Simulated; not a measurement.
Which isomer of C3H2F+ gives these data?

These gas-phase data were calculated for one isomer of C3H2F+ at B3LYP/6-31G* (harmonic, unscaled wavenumbers; equilibrium rotational constants with average atomic masses):

```
rotational constants            : 30.36, 7.327, 5.902 GHz
all wavenumbers above 1500 cm⁻¹ : 3300, 3272, 1897
```

Candidates:

(1) `[CH+]=C=CF`, a singlet
(2) `Fc1c[cH+]1`, a singlet

**Question.** Assign the data to one candidate and say why.

**Answer.** Candidate (2). No mode falls between 1950 and 2350 cm⁻¹, where the C=C=X stretch of (1) would stand.

The same quantities for all candidates:

```tsv
	rotational constants (GHz)	wavenumbers above 1500 cm⁻¹	E above the lowest, B3LYP/6-31G* (kcal/mol)
(1)	58.62, 4.675, 4.33	3404, 3198, 2204, 1528	16.0
(2)	30.36, 7.327, 5.902	3300, 3272, 1897	0.0
```

Harmonic stretches to hydrogen usually lie a few per cent above observed fundamentals. Programs: an electronic-structure code.

Cost: 4 timed runs behind this (inputs of 6 atoms) took 9.6 to 63 s of wall time each, on one thread of Intel Xeon Platinum 8259CL (Skylake/Cascade Lake). The hosts were shared with other jobs. The program was a development build.
